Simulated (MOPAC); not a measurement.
# AM1 run of C4H6ClF (SMILES C/C(Cl)=C/CF)

What is the adiabatic ionisation energy of C4H6ClF at AM1? 

The results are computed with MOPAC 23.2.5.

12 further runs of the same task are left out: 12 set aside as unsound or not needed.

## Step 1: The system as given

The species is C4H6ClF (12 atoms), meant as a singlet with charge 0. As SMILES, `C/C(Cl)=C/CF`. All atoms were displaced at random from a relaxed shape. The run starts from this shape.

Bond lengths: C1–C2 1.475 Å, C2–Cl3 1.749 Å, C2–C4 1.327 Å, C4–C5 1.482 Å, C5–F6 1.382 Å, C1–H7 1.118 Å, C1–H8 1.088 Å, C1–H9 1.099 Å, C4–H10 1.118 Å, C5–H11 1.079 Å, C5–H12 1.110 Å. Some angles: C1–C2–Cl3 113.1°, C1–C2–C4 126.1°, Cl3–C2–C4 120.8°, C2–C4–C5 128.1°, C4–C5–F6 109.7°, C2–C1–H7 110.2°, C2–C1–H8 110.5°, C2–C1–H9 109.9°, C2–C4–H10 117.4°, C5–C4–H10 114.5°.

## Step 2: A geometry optimisation at AM1

Contents of c4h6clf.mop:

```
AM1 CYCLES=300 GNORM=0.05 EF PRECISE DISP BONDS AUX(PRECISION=6) THREADS=1
C4H6ClF
CC(Cl)=CCF
C     -1.897289     0.121916    -0.464883
C     -0.614611    -0.085584     0.234144
Cl    -0.813633    -0.598286     1.894856
C      0.595398     0.071759    -0.287998
C      1.908019    -0.133864     0.368047
F      2.731407     0.946594     0.113668
H     -2.473626    -0.835755    -0.505711
H     -2.507426     0.851043     0.064803
H     -1.711988     0.443707    -1.499568
H      0.656052     0.391409    -1.357822
H      2.395644    -1.018416    -0.012623
H      1.819786    -0.197484     1.472412
```

Command:

```console
mopac c4h6clf.mop
```

c4h6clf.out:

```text
MOPAC v23.2.5
AM1 CALCULATION RESULTS
[...]
 *  GNORM      - EXIT WHEN GRADIENT NORM DROPS BELOW 0.050
[...]
           Empirical Formula: C4 H6 Cl F  =    12 atoms
      MOLECULAR POINT GROUP   :   C1
[...]
 CYCLE:     1 TIME:   0.008 TIME LEFT:  2.00D  GRAD.:    86.176 HEAT: -54.62840
[...]
 CYCLE:    74 TIME:   0.004 TIME LEFT:  2.00D  GRAD.:     0.047 HEAT: -58.59881
[...]
     SCF FIELD WAS ACHIEVED
[...]
                              SUM =        -58.59881 KCAL/MOL = FINAL HEAT OF FORMATION
          TOTAL ENERGY            =      -1453.94622 EV
          ELECTRONIC ENERGY       =      -4430.60885 EV
          CORE-CORE REPULSION     =       2976.66263 EV
          COSMO AREA              =        135.92 SQUARE ANGSTROMS
          COSMO VOLUME            =        125.02 CUBIC ANGSTROMS
          GRADIENT NORM           =          0.04682          =       0.01352 PER ATOM
          IONIZATION POTENTIAL    =          9.894940 EV
          HOMO LUMO ENERGIES (EV) =         -9.895  0.438
          NO. OF FILLED LEVELS    =         18
          MOLECULAR WEIGHT        =        108.5428         POINT GROUP:  Cs
[...]
                             CARTESIAN COORDINATES
   1    C       -1.905685292     0.093311023    -0.475159405
   2    C       -0.637654734    -0.081901575     0.267778304
   3   Cl       -0.801965879    -0.809352732     1.806140572
   4    C        0.558035916     0.291362614    -0.205522205
   5    C        1.844221332     0.119705723     0.533861196
   6    F        2.925254420     0.591929034    -0.187842704
   7    H       -2.395262031    -0.897840173    -0.649417371
   8    H       -2.612885711     0.736370388     0.106857870
   9    H       -1.720474125     0.576671892    -1.466361868
  10    H        0.641148984     0.759171482    -1.200993727
  11    H        2.014049274    -0.973254465     0.755574315
  12    H        1.798806663     0.677608158     1.513279240
[...]
              NET ATOMIC CHARGES AND DIPOLE CONTRIBUTIONS
  ATOM NO.   TYPE          CHARGE      No. of ELECS.   s-Pop       p-Pop
    1          C          -0.184887        4.1849     1.21640     2.96848
    2          C          -0.080433        4.0804     1.22447     2.85596
    3         Cl          -0.036290        7.0363     1.98250     5.05379
    4          C          -0.205060        4.2051     1.23791     2.96715
    5          C           0.039790        3.9602     1.21105     2.74916
    6          F          -0.171661        7.1717     1.92410     5.24756
    7          H           0.098572        0.9014     0.90143
    8          H           0.098596        0.9014     0.90140
    9          H           0.090576        0.9094     0.90942
   10          H           0.153860        0.8461     0.84614
   11          H           0.098469        0.9015     0.90153
   12          H           0.098469        0.9015     0.90153
 DIPOLE           X         Y         Z       TOTAL
 POINT-CHG.    -1.373    -0.067    -0.246     1.397
 HYBRID        -0.021    -0.003    -0.001     0.021
 SUM           -1.394    -0.069    -0.247     1.418
[...]
 * JOB ENDED NORMALLY *
[...]
```

It took 0.38 s on 1 thread of Arm Neoverse N1, shared host.

Steps, from the record of the run:

```csv
step,energy from the first frame kept (eV),largest force (eV/Å)
0,0.0000,1.7133
3,-0.1038,0.9355
6,-0.1229,0.1518
9,-0.1243,0.2156
12,-0.1262,0.1281
15,-0.1287,0.1368
18,-0.1341,0.0746
21,-0.1418,0.1031
24,-0.1505,0.1551
27,-0.1551,0.0912
30,-0.1598,0.0843
33,-0.1654,0.1528
36,-0.1693,0.0745
39,-0.1699,0.0279
42,-0.1704,0.0502
45,-0.1709,0.0145
48,-0.1710,0.0178
51,-0.1711,0.0171
54,-0.1711,0.0907
57,-0.1715,0.0086
60,-0.1716,0.0176
63,-0.1718,0.0175
66,-0.1721,0.0251
69,-0.1721,0.0168
72,-0.1722,0.0022
73,-0.1722,0.0011
```

After the run. Bond lengths: C1–C2 1.480 Å, C2–Cl3 1.710 Å, C2–C4 1.339 Å, C4–C5 1.493 Å, C5–F6 1.383 Å, C1–H7 1.119 Å, C1–H8 1.119 Å, C1–H9 1.118 Å, C4–H10 1.103 Å, C5–H11 1.128 Å, C5–H12 1.128 Å. Some angles: C1–C2–Cl3 114.8°, C1–C2–C4 123.7°, Cl3–C2–C4 121.5°, C2–C4–C5 124.2°, C4–C5–F6 112.1°, C2–C1–H7 110.4°, C2–C1–H8 110.4°, C2–C1–H9 110.7°, C2–C4–H10 120.3°, C5–C4–H10 115.5°.

## Step 3: The doublet cation: a geometry optimisation at AM1

Contents of mol.mop:

```
AM1 DISP DOUBLET GNORM=0.05 CHARGE=1 CYCLES=300 THREADS=1 AUX(PRECISION=6)
optimise of C4H6ClF

C -1.905685 1 0.093311 1 -0.475159 1
C -0.637655 1 -0.081902 1 0.267778 1
Cl -0.801966 1 -0.809353 1 1.806141 1
C 0.558036 1 0.291363 1 -0.205522 1
C 1.844221 1 0.119706 1 0.533861 1
F 2.925254 1 0.591929 1 -0.187843 1
H -2.395262 1 -0.897840 1 -0.649417 1
H -2.612886 1 0.736370 1 0.106858 1
H -1.720474 1 0.576672 1 -1.466362 1
H 0.641149 1 0.759171 1 -1.200994 1
H 2.014049 1 -0.973254 1 0.755574 1
H 1.798807 1 0.677608 1 1.513279 1
```

Command:

```console
mopac mol.mop
```

mol.out, cut to the lines that bear on the results:

```text
MOPAC v23.2.5
AM1 CALCULATION RESULTS
[...]
 *  GNORM      - EXIT WHEN GRADIENT NORM DROPS BELOW 0.050
[...]
           Empirical Formula: C4 H6 Cl F  =    12 atoms
      MOLECULAR POINT GROUP   :   Cs
[...]
 CYCLE:     1 TIME:   0.012 TIME LEFT:  2.00D  GRAD.:   183.450 HEAT:  160.3594
[...]
 CYCLE:    31 TIME:   0.004 TIME LEFT:  2.00D  GRAD.:     0.047 HEAT:  154.5583
[...]
     SCF FIELD WAS ACHIEVED
[...]
                              SUM =        154.55832 KCAL/MOL = FINAL HEAT OF FORMATION
          TOTAL ENERGY            =      -1444.70285 EV
          ELECTRONIC ENERGY       =      -4416.97225 EV
          CORE-CORE REPULSION     =       2972.26940 EV
          COSMO AREA              =        136.61 SQUARE ANGSTROMS
          COSMO VOLUME            =        125.59 CUBIC ANGSTROMS
          GRADIENT NORM           =          0.04675          =       0.01350 PER ATOM
          IONIZATION POTENTIAL    =         15.905650 EV
          ALPHA SOMO LUMO (EV)    =        -15.906 -6.907
          BETA  SOMO LUMO (EV)    =        -17.059 -8.560
          NO. OF ALPHA ELECTRONS  =         18
          NO. OF BETA  ELECTRONS  =         17
          MOLECULAR WEIGHT        =        108.5428         POINT GROUP:  Cs
[...]
                             CARTESIAN COORDINATES
[...]
              NET ATOMIC CHARGES AND DIPOLE CONTRIBUTIONS
  ATOM NO.   TYPE          CHARGE      No. of ELECS.   s-Pop       p-Pop
    1          C          -0.273194        4.2732     1.23090     3.04229
    2          C           0.080261        3.9197     1.27018     2.64956
    3         Cl           0.225142        6.7749     1.98221     4.79265
    4          C          -0.006769        4.0068     1.29633     2.71044
    5          C          -0.009120        4.0091     1.21910     2.79002
    6          F          -0.103483        7.1035     1.92548     5.17800
    7          H           0.185827        0.8142     0.81417
    8          H           0.185587        0.8144     0.81441
    9          H           0.150192        0.8498     0.84981
   10          H           0.215639        0.7844     0.78436
   11          H           0.174910        0.8251     0.82509
   12          H           0.175008        0.8250     0.82499
 DIPOLE           X         Y         Z       TOTAL
[...]
                    (S**2)  =    0.754785
[...]
 * JOB ENDED NORMALLY *
[...]
```

It took 0.2 s on 1 thread of Arm Neoverse N1, shared host.

Step by step:

```csv
step,energy from the first frame kept (eV),largest force (eV/Å)
0,0.0000,6.0514
2,-0.2266,0.9818
4,-0.2430,0.4627
6,-0.2455,0.3695
8,-0.2477,0.2892
10,-0.2495,0.1029
12,-0.2504,0.1058
14,-0.2509,0.0333
16,-0.2511,0.0369
18,-0.2514,0.0261
20,-0.2515,0.0156
22,-0.2515,0.0088
24,-0.2515,0.0062
26,-0.2516,0.0040
28,-0.2516,0.0019
30,-0.2516,0.0013
```

After the run. Bond lengths: C1–C2 1.465 Å, C2–Cl3 1.649 Å, C2–C4 1.419 Å, C4–C5 1.476 Å, C5–F6 1.376 Å, C1–H7 1.129 Å, C1–H8 1.129 Å, C1–H9 1.121 Å, C4–H10 1.112 Å, C5–H11 1.138 Å, C5–H12 1.138 Å. Some angles: C1–C2–Cl3 119.1°, C1–C2–C4 119.7°, Cl3–C2–C4 121.2°, C2–C4–C5 124.2°, C4–C5–F6 112.6°, C2–C1–H7 110.6°, C2–C1–H8 110.7°, C2–C1–H9 112.5°, C2–C4–H10 118.6°, C5–C4–H10 117.2°.

## Step 4: Summary of results

At AM1:

```
                                                               quantity           value
                                    run 1, AM1: total energy at the end    -53.43154 Eh
                                              run 1, AM1: dipole moment          1.42 D
                                                run 1, AM1: HOMO energy        -9.89 eV
                                                run 1, AM1: LUMO energy         0.44 eV
                                              run 1, AM1: HOMO–LUMO gap        10.33 eV
                                          run 1, AM1: heat of formation  -58.6 kcal/mol
                                doublet cation: total energy at the end    -53.09185 Eh
                             doublet cation: HOMO energy (over α and β)       -15.91 eV
                             doublet cation: LUMO energy (over α and β)        -8.56 eV
                                      doublet cation: heat of formation  154.6 kcal/mol
                                                   doublet cation: ⟨S²⟩           0.755
adiabatic ionisation energy (to the doublet cation, no zero-point term)        9.243 eV
```

**Reading.** The adiabatic ionisation energy (to the doublet cation, no zero-point term) is 9.24 eV (213 kcal/mol). The optimisation (run 1, AM1) took 73 steps and changed the energy by -0.172 eV. The optimisation (doublet cation) took 30 steps and changed the energy by -0.252 eV.
